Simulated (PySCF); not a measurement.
These are calculated values, ωB97X-D3(BJ)/ma-def2-TZVP in PySCF (grid level 2) at geometries from PBE0-D3(BJ)/ma-def2-SVP. The prefix ma- adds one diffuse s and one diffuse p function on all atoms but H. Enthalpies at 298.15 K use unscaled PBE0-D3(BJ)/ma-def2-SVP harmonic frequencies.

Problem. Rank by gas-phase deprotonation enthalpies (298 K, kJ/mol) at the best site tried, lowest first.
A. methyl chloride, `CCl` (CH3Cl)
B. isobutyraldehyde, `CC(C)C=O` (C4H8O)
C. bromoform, `BrC(Br)Br` (CHBr3)
D. allyl fluoride, `C=CCF` (C3H5F)
E. propyne, `C#CC` (C3H4)
F. ethanethial, `CC=S` (C2H4S)

Solution. F (1458), C (1498), B (1539), E (1610), D (1626), A (1673).

Sites or products: ethanethial: `[CH2-]C=S`; isobutyraldehyde: `C[C-](C)C=O`; methyl chloride: `[CH2-]Cl`; propyne: `[C-]#CC`, site undecided; allyl fluoride: `C=C[CH-]F`; bromoform: `Br[C-](Br)Br`.

Others at the same level:
| molecule | gas-phase deprotonation enthalpies (298 K, kJ/mol) at the best site tried |
| --- | --- |
| cyanic acid, `N#CO` (CHNO) | 1320 |
| `[SiH3]P` (H5PSi) | 1487 |
| `F` (HF) | 1543 |

Timing: 9 timed runs behind this (inputs of 2 to 13 atoms) took 2.8 s to 14 min of wall time each (median 2.1 min), on one thread of various AMD EPYC, Arm Neoverse and Intel Xeon processors. The hosts were shared, so the times are rough.
